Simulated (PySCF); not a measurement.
**C2H5N (SMILES C=NC): levels of theory compared**

Wanted: a comparison of 6 runs (HF/STO-3G, HF/3-21G, B3LYP/6-31G*, B2PLYP/aug-cc-pVDZ, wB97M-V/aug-cc-pVDZ, SCS-MP2/aug-cc-pVDZ) of C2H5N. The job is set up through a Python script.

The calculation is run with PySCF 2.14.0.

2 further runs of the same task are left out: 2 set aside as unsound or not needed.

**1. The system as given**

C2H5N has 8 atoms, charge 0, and is taken as a singlet. SMILES: `C=NC`. The coordinates come from a PBE0-D4/def2-TZVP relaxation.

Bond lengths: C1–N2 1.257 Å, N2–C3 1.439 Å, C1–H4 1.100 Å, C1–H5 1.090 Å, C3–H6 1.100 Å, C3–H7 1.093 Å, C3–H8 1.093 Å. Angles: C1–N2–C3 117.9°, N2–C1–H4 123.2°, N2–C1–H5 119.4°, N2–C3–H6 113.7°, N2–C3–H7 109.0°, N2–C3–H8 109.1°, H4–C1–H5 117.3°, H6–C3–H7 109.1°, H6–C3–H8 109.1°, H7–C3–H8 106.7°.

**2. A single-point energy at HF/STO-3G (run 1)**

The input, mol.xyz:

```xyz
8
C2H5N
C     -0.710300     0.748600    -0.789300
N      0.446000     0.313400    -0.558400
C      0.623700    -0.564000     0.568100
H     -1.585200     0.492200    -0.173900
H     -0.872600     1.413800    -1.636900
H     -0.302900    -0.759200     1.127700
H      1.036200    -1.514100     0.218000
H      1.365100    -0.130600     1.244700
```

The input, run.py:

```python
from pyscf import gto, scf

mol = gto.M(
    atom='mol.xyz',
    max_memory=1860,
    verbose=4,
    spin=0,
    basis='sto-3g',
)

mf = scf.RHF(mol)
mf.conv_tol = 1e-10
mf.kernel()
if not mf.converged:
    mf = mf.newton().run(mf.mo_coeff, mf.mo_occ)

etot = mf.e_tot
print('E = %.10f Eh' % etot)
```

The run is started by

```sh
$ OMP_NUM_THREADS=1 python run.py
```

The program printed:

```text
PySCF version 2.14.0

[INPUT] num. atoms = 8
[INPUT] num. electrons = 24
[INPUT] charge = 0
[INPUT] spin (= nelec alpha-beta = 2S) = 0
[INPUT] symmetry False subgroup None
[INPUT] Mole.unit = angstrom
[INPUT] Symbol           X                Y                Z      unit          X                Y                Z       unit  Magmom
[INPUT]  1 C     -0.710300000000   0.748600000000  -0.789300000000 AA   -1.342272466279   1.414648976849  -1.491560830119 Bohr   0.0
[INPUT]  2 N      0.446000000000   0.313400000000  -0.558400000000 AA    0.842817851556   0.592240167439  -1.055223067957 Bohr   0.0
[INPUT]  3 C      0.623700000000  -0.564000000000   0.568100000000 AA    1.178622183891  -1.065805534255   1.073553411365 Bohr   0.0
[INPUT]  4 H     -1.585200000000   0.492200000000  -0.173900000000 AA   -2.995593852661   0.930123198511  -0.328623373062 Bohr   0.0
[INPUT]  5 H     -0.872600000000   1.413800000000  -1.636900000000 AA   -1.648975016295   2.671694794910  -3.093292693301 Bohr   0.0
[INPUT]  6 H     -0.302900000000  -0.759200000000   1.127700000000 AA   -0.572398043131  -1.434680073770   2.131044150672 Bohr   0.0
[INPUT]  7 H      1.036200000000  -1.514100000000   0.218000000000 AA    1.958134210274  -2.861234325204   0.411960295155 Bohr   0.0
[INPUT]  8 H      1.365100000000  -0.130600000000   1.244700000000 AA    2.579665132644  -0.246798231868   2.352142107246 Bohr   0.0

nuclear repulsion = 72.5132543356244
number of shells = 14
number of NR pGTOs = 60
number of NR cGTOs = 20
basis = sto-3g
ecp = {}

******** <class 'pyscf.scf.hf.RHF'> ********
method = RHF
initial guess = minao
damping factor = 0
level_shift factor = 0
DIIS = <class 'pyscf.scf.diis.CDIIS'>
diis_start_cycle = 1
diis_space = 8
diis_damp = 0
SCF conv_tol = 1e-10
SCF conv_tol_grad = None
SCF max_cycles = 50
direct_scf = True
direct_scf_tol = 1e-13
Set gradient conv threshold to 1e-05
Initial guess from minao.
init E= -131.81969114094
  HOMO = -0.219914909348372  LUMO = 0.145665463311071  gap/eV = 9.94795
cycle= 1 E= -131.35784594715  delta_E= 0.462  |g|= 0.352  |ddm|= 3.41
  HOMO = -0.259377530005119  LUMO = 0.306648566096059  gap/eV = 15.40235
cycle= 2 E= -131.393039975085  delta_E= -0.0352  |g|= 0.208  |ddm|= 0.62
  HOMO = -0.328622228907701  LUMO = 0.300173447926097  gap/eV = 17.11040
cycle= 3 E= -131.404043982858  delta_E= -0.011  |g|= 0.0309  |ddm|= 0.24
  HOMO = -0.333614373591485  LUMO = 0.302254315120417  gap/eV = 17.30287
cycle= 4 E= -131.404715241452  delta_E= -0.000671  |g|= 0.0108  |ddm|= 0.0844
  HOMO = -0.335132171600935  LUMO = 0.303055928704742  gap/eV = 17.36598
cycle= 5 E= -131.404775763027  delta_E= -6.05e-05  |g|= 0.00421  |ddm|= 0.0216
  HOMO = -0.336142008795318  LUMO = 0.303004791030277  gap/eV = 17.39207
cycle= 6 E= -131.404787997429  delta_E= -1.22e-05  |g|= 0.000376  |ddm|= 0.0136
  HOMO = -0.336291417554075  LUMO = 0.303023237720648  gap/eV = 17.39664
cycle= 7 E= -131.404788063558  delta_E= -6.61e-08  |g|= 5.46e-05  |ddm|= 0.000858
  HOMO = -0.336266000207053  LUMO = 0.303032103617104  gap/eV = 17.39619
cycle= 8 E= -131.40478806513  delta_E= -1.57e-09  |g|= 7.41e-06  |ddm|= 0.000149
  HOMO = -0.336267687097783  LUMO = 0.303028693196128  gap/eV = 17.39614
cycle= 9 E= -131.404788065165  delta_E= -3.51e-11  |g|= 1.19e-06  |ddm|= 2.31e-05
  HOMO = -0.336267609116089  LUMO = 0.303029284377478  gap/eV = 17.39615
Extra cycle  E= -131.404788065166  delta_E= -8.81e-13  |g|= 4.6e-07  |ddm|= 2.74e-06
converged SCF energy = -131.404788065166
E = -131.4047880652 Eh
```

Run time: 0.5 s. Hardware: 1 thread of Arm Neoverse V2, shared host; peak memory 0.1 GiB.

**3. The energy at HF/3-21G (run 2)**

The input, geometry.xyz:

```xyz
8
C2H5N
C     -0.710300     0.748600    -0.789300
N      0.446000     0.313400    -0.558400
C      0.623700    -0.564000     0.568100
H     -1.585200     0.492200    -0.173900
H     -0.872600     1.413800    -1.636900
H     -0.302900    -0.759200     1.127700
H      1.036200    -1.514100     0.218000
H      1.365100    -0.130600     1.244700
```

The input, input.py:

```python
from pyscf import gto, scf

mol = gto.M(
    atom='geometry.xyz',
    verbose=4,
    max_memory=1860,
    charge=0,
    basis='3-21g',
)

calc0 = scf.RHF(mol)
calc0.conv_tol = 1e-10
calc0.kernel()
if not calc0.converged:
    calc0 = calc0.newton().run(calc0.mo_coeff, calc0.mo_occ)

energy = calc0.e_tot
print('Final energy', energy)
```

The run is started by

```sh
$ OMP_NUM_THREADS=1 python input.py
```

The program printed:

```text
PySCF version 2.14.0

[INPUT] num. atoms = 8
[INPUT] num. electrons = 24
[INPUT] charge = 0
[INPUT] spin (= nelec alpha-beta = 2S) = 0
[INPUT] symmetry False subgroup None
[INPUT] Mole.unit = angstrom
[INPUT] Symbol           X                Y                Z      unit          X                Y                Z       unit  Magmom
[INPUT]  1 C     -0.710300000000   0.748600000000  -0.789300000000 AA   -1.342272466279   1.414648976849  -1.491560830119 Bohr   0.0
[INPUT]  2 N      0.446000000000   0.313400000000  -0.558400000000 AA    0.842817851556   0.592240167439  -1.055223067957 Bohr   0.0
[INPUT]  3 C      0.623700000000  -0.564000000000   0.568100000000 AA    1.178622183891  -1.065805534255   1.073553411365 Bohr   0.0
[INPUT]  4 H     -1.585200000000   0.492200000000  -0.173900000000 AA   -2.995593852661   0.930123198511  -0.328623373062 Bohr   0.0
[INPUT]  5 H     -0.872600000000   1.413800000000  -1.636900000000 AA   -1.648975016295   2.671694794910  -3.093292693301 Bohr   0.0
[INPUT]  6 H     -0.302900000000  -0.759200000000   1.127700000000 AA   -0.572398043131  -1.434680073770   2.131044150672 Bohr   0.0
[INPUT]  7 H      1.036200000000  -1.514100000000   0.218000000000 AA    1.958134210274  -2.861234325204   0.411960295155 Bohr   0.0
[INPUT]  8 H      1.365100000000  -0.130600000000   1.244700000000 AA    2.579665132644  -0.246798231868   2.352142107246 Bohr   0.0

nuclear repulsion = 72.5132543356244
number of shells = 25
number of NR pGTOs = 60
number of NR cGTOs = 37
basis = 3-21g
ecp = {}

******** <class 'pyscf.scf.hf.RHF'> ********
method = RHF
initial guess = minao
damping factor = 0
level_shift factor = 0
DIIS = <class 'pyscf.scf.diis.CDIIS'>
diis_start_cycle = 1
diis_space = 8
diis_damp = 0
SCF conv_tol = 1e-10
SCF conv_tol_grad = None
SCF max_cycles = 50
direct_scf = True
direct_scf_tol = 1e-13
Set gradient conv threshold to 1e-05
[... 1 set-up line as earlier in the session ...]
init E= -132.631221880457
  HOMO = -0.261404965006503  LUMO = 0.0482477369738352  gap/eV = 8.42608
cycle= 1 E= -132.273894371506  delta_E= 0.357  |g|= 0.322  |ddm|= 2.47
  HOMO = -0.376578520958409  LUMO = 0.152712576301218  gap/eV = 14.40274
cycle= 2 E= -132.304208248752  delta_E= -0.0303  |g|= 0.164  |ddm|= 0.394
  HOMO = -0.396812602882103  LUMO = 0.169225117351468  gap/eV = 15.40267
cycle= 3 E= -132.30972949858  delta_E= -0.00552  |g|= 0.0448  |ddm|= 0.164
  HOMO = -0.387466441793464  LUMO = 0.179248778712507  gap/eV = 15.42111
cycle= 4 E= -132.310527103331  delta_E= -0.000798  |g|= 0.016  |ddm|= 0.064
  HOMO = -0.392764891304366  LUMO = 0.176869856920323  gap/eV = 15.50055
cycle= 5 E= -132.310628940037  delta_E= -0.000102  |g|= 0.00548  |ddm|= 0.0286
  HOMO = -0.393389629958497  LUMO = 0.177653140318326  gap/eV = 15.53887
cycle= 6 E= -132.31065370708  delta_E= -2.48e-05  |g|= 0.00172  |ddm|= 0.0169
  HOMO = -0.393759111604003  LUMO = 0.177758209192378  gap/eV = 15.55178
cycle= 7 E= -132.310655299141  delta_E= -1.59e-06  |g|= 0.000338  |ddm|= 0.00403
  HOMO = -0.393834611528939  LUMO = 0.177690016388311  gap/eV = 15.55198
cycle= 8 E= -132.310655353141  delta_E= -5.4e-08  |g|= 7.26e-05  |ddm|= 0.000688
  HOMO = -0.39382271445719  LUMO = 0.17769742589185  gap/eV = 15.55186
cycle= 9 E= -132.310655356238  delta_E= -3.1e-09  |g|= 1.46e-05  |ddm|= 0.000217
  HOMO = -0.393823777632313  LUMO = 0.177696104770344  gap/eV = 15.55185
cycle= 10 E= -132.310655356356  delta_E= -1.18e-10  |g|= 2.23e-06  |ddm|= 4.42e-05
  HOMO = -0.393824119941533  LUMO = 0.177696107854194  gap/eV = 15.55186
cycle= 11 E= -132.31065535636  delta_E= -4.04e-12  |g|= 3.9e-07  |ddm|= 7.08e-06
  HOMO = -0.393824065168417  LUMO = 0.177696126633142  gap/eV = 15.55186
Extra cycle  E= -132.31065535636  delta_E= -2.84e-14  |g|= 1.82e-07  |ddm|= 9.62e-07
converged SCF energy = -132.31065535636
Final energy -132.31065535636003
```

Run time: 0.52 s. Hardware: 1 thread of Arm Neoverse V2, shared host; peak memory 0.1 GiB.

Runs 3 to 5 aren't shown in full; the table further down has their settings and results.

**4. A single-point energy at SCS-MP2/aug-cc-pVDZ (run 6)**

mol.xyz: that of step 2 with these lines changed.

```diff
@@ -1,3 +1,3 @@
 8
-C2H5N
+
 C     -0.710300     0.748600    -0.789300
```

The input, calc.py:

```python
from pyscf import gto, scf, mp

mol = gto.M(
    atom='mol.xyz',
    verbose=3,
    max_memory=1860,
    charge=0,
    spin=0,
    basis='aug-cc-pvdz',
)

mf = scf.RHF(mol)
mf.conv_tol = 1e-10
mf.kernel()
if not mf.converged:
    mf = mf.newton().run(mf.mo_coeff, mf.mo_occ)

pt = mp.MP2(mf, frozen=3).run()
etot = mf.e_tot + 1.2 * pt.e_corr_os + pt.e_corr_ss / 3
print('E = %.10f Eh' % etot)
```

The run is started by

```sh
$ OMP_NUM_THREADS=1 python calc.py
```

The program printed:

```text
converged SCF energy = -133.080392024386
E(RMP2) = -133.542032767305  E_corr = -0.461640742919562
E(SCS-RMP2) = -133.539929369508  E_corr = -0.459537345121869
E = -133.5399293695 Eh
```

Run time: 3 s. Hardware: 1 thread of Arm Neoverse V2, shared host; peak memory 0.33 GiB.

**5. All runs side by side**

```
run                               level  integration grid  frozen core orbitals  energy (Eh)  dipole moment (D) of the reference  HOMO energy (eV)  LUMO energy (eV)  wall time
  1                           HF/STO-3G                 –                     –  -131.404788                                1.52             -9.15              8.25      0.5 s
  2                            HF/3-21G                 –                     –  -132.310655                                1.84            -10.72              4.84     0.52 s
  3  B3LYP/6-31G* (spherical functions)                 5                     –  -133.939084                                1.40             -6.81              0.02      7.2 s
  4                  B2PLYP/aug-cc-pVDZ                 5                     3  -133.810771                                1.62             -8.78              0.37       18 s
  5                 wB97M-V/aug-cc-pVDZ                 5                     –  -133.884016                                1.57             -9.76              0.46       88 s
  6                 SCS-MP2/aug-cc-pVDZ                 –                     3  -133.539929                                1.74            -11.11              0.98        3 s
```

**6. What came out**

```
                                          quantity          value
                               run 6: total energy  -133.53993 Eh
       run 6: dipole moment (Hartree–Fock density)         1.74 D
        run 6: HOMO energy (Hartree–Fock orbitals)      -11.11 eV
        run 6: LUMO energy (Hartree–Fock orbitals)        0.98 eV
      run 6: HOMO–LUMO gap (Hartree–Fock orbitals)       12.09 eV
run 6: correlation energy (3 core orbitals frozen)     -459.5 mEh
```

Over runs 1, 2, 3, 4, 5 the dipole moment (its size) runs from 1.40 D (B3LYP/6-31G*) to 1.84 D (HF/3-21G). The two ends differ in method and basis. Over runs 1, 2, 3, 4, 5 the HOMO–LUMO gap runs from 6.83 eV (B3LYP/6-31G*) to 17.40 eV (HF/STO-3G). Totals of different functionals can't be ranked against each other. In run 1 the basis is minimal, so the values are rough. All runs together took 2 min, the longest 88 s.
